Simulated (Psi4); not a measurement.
# C2H2F2 (vinylidene fluoride): MP2/aug-cc-pVDZ

Aim: the vertical ionisation energy of C2H2F2 (vinylidene fluoride) at MP2/aug-cc-pVDZ, from 2 runs. 

The results are computed with Psi4 1.11.

1 further run of the same task is left out (set aside as unsound or not needed).

## 1. The molecule

C2H2F2 has 6 atoms, charge 0, and is taken as a singlet. As SMILES, `C=C(F)F`. Geometry: relaxed at PBE0-D4/def2-TZVP.

Bond lengths: C1–C2 1.315 Å, C2–F3 1.313 Å, C2–F4 1.313 Å, C1–H5 1.079 Å, C1–H6 1.079 Å. Angles: C1–C2–F3 125.2°, C1–C2–F4 125.2°, F3–C2–F4 109.6°, C2–C1–H5 119.7°, C2–C1–H6 119.7°, H5–C1–H6 120.6°.

## 2. The energy at MP2/aug-cc-pVDZ

Input file input.in:

```
memory 1600 MB

molecule mol {
  C
  C 1 r2
  F 2 r3 1 a3
  F 2 r4 3 a4 1 d4
  H 1 r5 2 a5 3 d5
  H 1 r6 5 a6 2 d6

  r2 = 1.314656
  r3 = 1.313242
  a3 = 125.18537
  r4 = 1.313249
  a4 = 109.62663
  d4 = 179.9995
  r5 = 1.078669
  a5 = 119.68351
  d5 = -179.99828
  r6 = 1.078712
  a6 = 120.63326
  d6 = -179.99501
  units angstrom
  symmetry c1
  no_reorient
  no_com
}

set {
  basis           aug-cc-pVDZ
  puream          true
  e_convergence   1e-09
  d_convergence   1e-08
  scf_type        pk
  num_frozen_docc 4
  mp2_type        conv
}

e = energy("mp2")
print_variables()
```

Command:

```
psi4 -n 1 input.in input.out
```

input.out:

```text
[...]
  Running in c1 symmetry.
[...]
  Nuclear repulsion =  118.253193135146773
[...]
  Multiplicity = 1
[...]
  Nalpha       = 16
  Nbeta        = 16
[...]
    Number of basis functions: 110
[...]
   @RHF iter   1:  -275.66509549716335   -5.71239e-01   4.31779e-03 ADIIS/DIIS
[...]
   @RHF iter  11:  -275.77675091298704   -3.36513e-11   6.56498e-09 DIIS
[...]
    Orbital Energies [Eh]
    ---------------------
    Doubly Occupied:
       1A    -26.361146     2A    -26.361124     3A    -11.437201
       4A    -11.251530     5A     -1.716356     6A     -1.649150
       7A     -1.076653     8A     -0.893467     9A     -0.810188
      10A     -0.767694    11A     -0.755443    12A     -0.692232
      13A     -0.670098    14A     -0.639380    15A     -0.598208
      16A     -0.393472
[...]
  @RHF Final Energy:  -275.77675091298704
   => Energetics <=
    Nuclear Repulsion Energy =            118.2531931351467733
    One-Electron Energy =                -615.9132045996648230
    Two-Electron Energy =                 221.8832605515310092
    Total Energy =                       -275.7767509129870405
[...]
 Multipole Moments:
 ------------------------------------------------------------------------------------
     Multipole            Electronic (a.u.)      Nuclear  (a.u.)        Total (a.u.)
 ------------------------------------------------------------------------------------
 L = 1.  Multiply by 2.5417464519 to convert [e a0] to [Debye]
 Dipole X            :         -0.0000556            0.0000859            0.0000303
 Dipole Y            :          0.0000150           -0.0000102            0.0000048
 Dipole Z            :          4.3027610           -4.8925059           -0.5897449
 Magnitude           :                                                    0.5897449
[...]
	SCS-MP2 Total Energy (a.u.)        :  -276.42898340655006
	SOS-MP2 Total Energy (a.u.)        :  -276.36938399866642
	SCSN-MP2 Total Energy (a.u.)       :  -276.09143578661258
[...]
	SOS-PI-MP2 Total Energy (a.u.)     :  -276.46815617961300
[...]
	MP2 Total Energy (a.u.)            :  -276.44941004137075
[...]
```

It took 22 s on 1 thread of AMD EPYC 7R43 (Zen 3), shared host; peak memory 0.8 GiB.

## 3. The doublet cation at the same level

Input file c2h2f2.xyz:

```xyz
6
C2H2F2
C     -0.115900     0.471000    -0.544400
C      0.105000    -0.394600     0.420100
F     -0.454900    -0.363600     1.607600
F      0.919200    -1.422100     0.343000
H      0.394200     0.360600    -1.488400
H     -0.805600     1.284800    -0.384200
```

Input file calc.py:

```python
import psi4

psi4.set_memory('1600 MB')
psi4.set_num_threads(1)
psi4.set_output_file('psi4.out', False)

with open('c2h2f2.xyz') as f:
    atoms = ''.join(f.readlines()[2:])
geom = psi4.geometry('1 2\n' + atoms + 'symmetry c1\nno_reorient\nno_com')

psi4.set_options({
    'basis': 'aug-cc-pVDZ',
    'reference': 'uhf',
    'puream': True,
    'e_convergence': 1e-09,
    'd_convergence': 1e-08,
    'scf_type': 'pk',
    'num_frozen_docc': 4,
    'mp2_type': 'conv',
    'maxiter': 100,
})

energy_value, wavefunction = psi4.energy('mp2', molecule=geom, return_wfn=True)
print(f'total energy {energy_value:.8f} hartree = {energy_value * 27.211386:.5f} eV')
```

Command:

```
python calc.py
```

psi4.out:

```text
[...]
  Running in c1 symmetry.
[...]
  Nuclear repulsion =  118.253191627133290
[...]
  Multiplicity = 2
[...]
  Nalpha       = 16
  Nbeta        = 15
[...]
    Number of basis functions: 110
[...]
   @UHF iter   1:  -275.33053839023080   -2.36682e-01   3.92627e-03 DIIS/ADIIS
[...]
   @UHF iter  15:  -275.43116427754671   -2.67164e-12   5.55764e-09 DIIS
[...]
   @S^2 Observed:                7.556536656E-01
[...]
    Orbital Energies [Eh]
    ---------------------
    Alpha Occupied:
       1A    -26.652102     2A    -26.652079     3A    -11.798383
       4A    -11.609125     5A     -2.002481     6A     -1.931482
       7A     -1.445038     8A     -1.182217     9A     -1.096249
      10A     -1.061141    11A     -1.054009    12A     -0.969714
      13A     -0.946206    14A     -0.946033    15A     -0.907960
      16A     -0.766152
    Alpha Virtual:
      17A     -0.157757    18A     -0.116492    19A     -0.079708
      20A     -0.073699    21A     -0.063187    22A     -0.038668
      23A     -0.028322    24A     -0.017409    25A     -0.013211
[...]
  @UHF Final Energy:  -275.43116427754671
   => Energetics <=
    Nuclear Repulsion Energy =            118.2531916271332904
    One-Electron Energy =                -606.3535559404671176
    Two-Electron Energy =                 212.6692000357870995
    Total Energy =                       -275.4311642775467135
  UHF NO Occupations:
  HONO-2 :   14  A 1.9996250
  HONO-1 :   15  A 1.9985257
[...]
 Multipole Moments:
 ------------------------------------------------------------------------------------
     Multipole            Electronic (a.u.)      Nuclear  (a.u.)        Total (a.u.)
 ------------------------------------------------------------------------------------
 L = 1.  Multiply by 2.5417464519 to convert [e a0] to [Debye]
 Dipole X            :         -7.0901183            6.9955771           -0.0945412
 Dipole Y            :         26.7969228          -26.3947497            0.4021731
 Dipole Z            :        -28.7119799           28.2268391           -0.4851408
 Magnitude           :                                                    0.6372149
[...]
	SCS-MP2 Total Energy (a.u.)        :  -276.04229520998553
	SOS-MP2 Total Energy (a.u.)        :  -276.03221582631659
	SCSN-MP2 Total Energy (a.u.)       :  -275.72850282158845
[...]
	SOS-PI-MP2 Total Energy (a.u.)     :  -276.07845056083733
[...]
	MP2 Total Energy (a.u.)            :  -276.06245397732346
[...]
```

Standard output:

```text
total energy -276.06245398 hartree = -7512.04200 eV
```

Wall time 27 s (1 thread of AMD EPYC 7R43 (Zen 3), shared host); peak memory 0.78 GiB.

## 4. Results

At MP2/aug-cc-pVDZ, 4 core orbitals frozen:

| quantity | value |
| --- | --- |
| singlet C2H2F2: total energy | -276.44941 Eh |
| singlet C2H2F2: HOMO energy (Hartree–Fock orbitals) | -10.71 eV |
| singlet C2H2F2: LUMO energy (Hartree–Fock orbitals) | 1.02 eV |
| singlet C2H2F2: HOMO–LUMO gap (Hartree–Fock orbitals) | 11.73 eV |
| singlet C2H2F2: correlation energy (4 core orbitals frozen) | -672.7 mEh |
| doublet cation: total energy | -276.06245 Eh |
| doublet cation: HOMO energy (Hartree–Fock orbitals) (highest over α and β) | -20.85 eV |
| doublet cation: LUMO energy (Hartree–Fock orbitals) (lowest over α and β) | -8.23 eV |
| doublet cation: correlation energy (4 core orbitals frozen) | -631.3 mEh |
| doublet cation: ⟨S²⟩ of the reference determinant | 0.756 |
| vertical ionisation energy (to the doublet cation) | 10.530 eV |

In words: The vertical ionisation energy comes to 10.53 eV (243 kcal/mol).
